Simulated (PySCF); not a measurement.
## Ionisation of 1,3-dithiolane-2-thione

System: 1,3-dithiolane-2-thione, `S=C1SCCS1` (C3H4S3). Numbering: `[S:1]=[C:2]1[S:3][CH2:4][CH2:5][S:6]1` These are map numbers, not IUPAC locants.

Energies: ωB97X-D3(BJ)/ma-def2-TZVP (PySCF, density fitting, integration grid level 2) on PBE0-D3(BJ)/def2-SVP structures. ωB97X-D3(BJ) is ωB97X-V with D3(BJ) in place of VV10. Thermal corrections: PBE0-D3(BJ)/def2-SVP frequencies, unscaled, ideal gas at 298.15 K and 1 bar, quasi-RRHO entropy.

Frontier levels of the parent: HOMO -8.85 eV, LUMO -0.10 eV.

Oxidation to the radical cation:
```
Vertical ionisation energy (electronic)              : 8.47 eV
Adiabatic ionisation energy (with zero-point energy) : 8.34 eV
Adiabatic, electronic part                           : 8.35 eV
Vertical gap at the product's structure              : 8.25 eV
Inner reorganisation energy (four-point)             : 215 meV
Relaxation of product / of parent                    : 117 / 98 meV
⟨S²⟩ of the product                                  : 0.756
Largest spin populations                             : S1 0.98
Largest changes of atomic charge                     : S1 0.53, S6 0.16, S3 0.16
Distances that move most (Å)                         : S1–C2 1.628 → 1.679; C2–S6 1.756 → 1.713; C2–S3 1.756 → 1.713; C5–S6 1.817 → 1.828
```

Measured values (NIST Chemistry WebBook, evaluated or the median of agreeing entries): vertical ionisation energy 8.40 eV (computed 8.47, difference 0.07).

Structures, frequencies and single points took 11 min of wall time on 1 thread of Intel Xeon 6975P-C (shared host), launched as `OMP_NUM_THREADS=1 python redox_run.py task.json out`.
